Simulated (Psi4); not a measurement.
# NClO (SMILES O=NCl) at TPSS/may-cc-pVTZ (sweep point 7)

What is the vertical singlet–triplet gap of NClO at TPSS/may-cc-pVTZ (sweep point 7)? 

The calculation is run with Psi4 1.11.

## Step 1: The structure to begin with

The species is NClO (3 atoms), meant as a singlet with charge 0. SMILES: `O=NCl`. The shape is that of a PBE0-D4/def2-TZVP optimisation.

Bond lengths: O1–N2 1.127 Å, N2–Cl3 1.944 Å. Angles: O1–N2–Cl3 113.9°.

## Step 2: The energy at TPSS/may-cc-pVTZ (sweep point 7)

calc.in reads:

```
memory 1.6 GB

molecule system {
  0 1
  O      1.88987730    -0.63935104     0.97109246
  N      0.09836024    -1.13298530    -0.06772778
  Cl    -1.98823755     1.77237413    -0.90336468
  units au
  symmetry c1
}

set globals {
  puream true
  scf_type pk
  dft_radial_points 99
  dft_spherical_points 590
}

E, wfn = energy('tpss/may-cc-pVTZ', return_wfn=True)
print_variables()
```

Command:

```sh
$ psi4 -n 1 calc.in calc.out
```

calc.out:

```text
[...]
  Running in c1 symmetry.
[...]
  Nuclear repulsion =   86.249462504847045
[...]
  Multiplicity = 1
[...]
  Nalpha       = 16
  Nbeta        = 16
[...]
    Number of basis functions: 106
[...]
   @RKS iter   1:  -590.16102715253237   -2.26251e-01   3.73502e-03 DIIS/ADIIS
[...]
   @RKS iter   9:  -590.21345769159609   -3.22018e-09   6.10059e-07 DIIS
[...]
    Orbital Energies [Eh]
    ---------------------
    Doubly Occupied:
       1A   -101.023180     2A    -19.054133     3A    -14.319474
       4A     -9.248106     5A     -7.027475     6A     -7.020878
       7A     -7.018223     8A     -1.236054     9A     -0.776547
      10A     -0.651607    11A     -0.524290    12A     -0.522845
      13A     -0.492497    14A     -0.295345    15A     -0.284856
      16A     -0.273046
[...]
  @RKS Final Energy:  -590.21345769159609
   => Energetics <=
    Nuclear Repulsion Energy =             86.2494625048470454
    One-Electron Energy =                -983.6427267683379796
    Two-Electron Energy =                 350.8071645372622811
    DFT Exchange-Correlation Energy =     -43.6273579653674020
    Empirical Dispersion Energy =           0.0000000000000000
    VV10 Nonlocal Energy =                  0.0000000000000000
    Total Energy =                       -590.2134576915960906
[...]
 Multipole Moments:
 ------------------------------------------------------------------------------------
     Multipole            Electronic (a.u.)      Nuclear  (a.u.)        Total (a.u.)
 ------------------------------------------------------------------------------------
 L = 1.  Multiply by 2.5417464519 to convert [e a0] to [Debye]
 Dipole X            :         -0.2067755            0.7519124            0.5451369
 Dipole Y            :          0.1617701           -0.5940577           -0.4322876
 Dipole Z            :          0.0000000           -0.0000000            0.0000000
 Magnitude           :                                                    0.6957347
[...]
```

Run time: 30 s. Hardware: 1 thread of Intel Xeon at 2.70GHz, shared host; peak memory 0.82 GiB.

## Step 3: The triplet, same level

calc.in reads:

```
memory 1600 MB

molecule {
  0 3
  O      1.88987730    -0.63935104     0.97109246
  N      0.09836024    -1.13298530    -0.06772778
  Cl    -1.98823755     1.77237413    -0.90336468
  units au
  symmetry c1
}

set {
  reference uks
  puream true
  scf_type pk
  dft_radial_points 99
  dft_spherical_points 590
  maxiter 100
}

E = energy('tpss/may-cc-pVTZ')
```

Command:

```sh
$ psi4 calc.in calc.out -n 1
```

calc.out:

```text
[...]
  Running in c1 symmetry.
[...]
  Nuclear repulsion =   86.249462504847045
[...]
  Multiplicity = 3
[...]
  Nalpha       = 17
  Nbeta        = 15
[...]
    Number of basis functions: 106
[...]
   @UKS iter   1:  -590.01391313545037   -7.91371e-02   4.96270e-03 ADIIS/DIIS
[...]
   @UKS iter  11:  -590.13210084125853   -1.60626e-08   6.26083e-07 DIIS
[...]
   @S^2 Observed:                2.007621778E+00
[...]
    Orbital Energies [Eh]
    ---------------------
    Alpha Occupied:
       1A   -101.071568     2A    -19.025224     3A    -14.261390
       4A     -9.293800     5A     -7.082114     6A     -7.062515
       7A     -7.062174     8A     -1.207813     9A     -0.811515
      10A     -0.650130    11A     -0.523435    12A     -0.509871
      13A     -0.485849    14A     -0.321176    15A     -0.314745
      16A     -0.310285    17A     -0.179714
    Alpha Virtual:
      18A     -0.112292    19A      0.020165    20A      0.035092
      21A      0.047264    22A      0.052604    23A      0.081252
      24A      0.088655    25A      0.088674    26A      0.126908
[...]
  @UKS Final Energy:  -590.13210084125853
   => Energetics <=
    Nuclear Repulsion Energy =             86.2494625048470454
    One-Electron Energy =                -983.4499645768951268
    Two-Electron Energy =                 350.7412285045423914
    DFT Exchange-Correlation Energy =     -43.6728272737528371
    Empirical Dispersion Energy =           0.0000000000000000
    VV10 Nonlocal Energy =                  0.0000000000000000
    Total Energy =                       -590.1321008412585343
[...]
 Multipole Moments:
 ------------------------------------------------------------------------------------
     Multipole            Electronic (a.u.)      Nuclear  (a.u.)        Total (a.u.)
 ------------------------------------------------------------------------------------
 L = 1.  Multiply by 2.5417464519 to convert [e a0] to [Debye]
 Dipole X            :         -0.6990102            0.7519124            0.0529022
 Dipole Y            :          0.5496099           -0.5940577           -0.0444478
 Dipole Z            :          0.0000000           -0.0000000            0.0000000
 Magnitude           :                                                    0.0690960
[...]
```

Wall time 43 s (1 thread of Intel Xeon at 2.70GHz, shared host); peak memory 0.82 GiB.

## Step 4: Outcome

Level: TPSS/may-cc-pVTZ (sweep point 7).

| quantity | value |
| --- | --- |
| singlet: total energy | -590.21346 Eh |
| singlet: dipole moment | 1.77 D |
| singlet: HOMO energy | -7.43 eV |
| singlet: LUMO energy | -4.74 eV |
| singlet: HOMO–LUMO gap | 2.69 eV |
| triplet: total energy | -590.13210 Eh |
| triplet: dipole moment | 0.18 D |
| triplet: HOMO energy (highest over α and β) | -4.89 eV |
| triplet: ⟨S²⟩ | 2.008 |
| vertical energy of the triplet above the singlet | 2.214 eV |

**Reading.** At this shape the triplet lies 2.21 eV (51 kcal/mol) above the singlet.
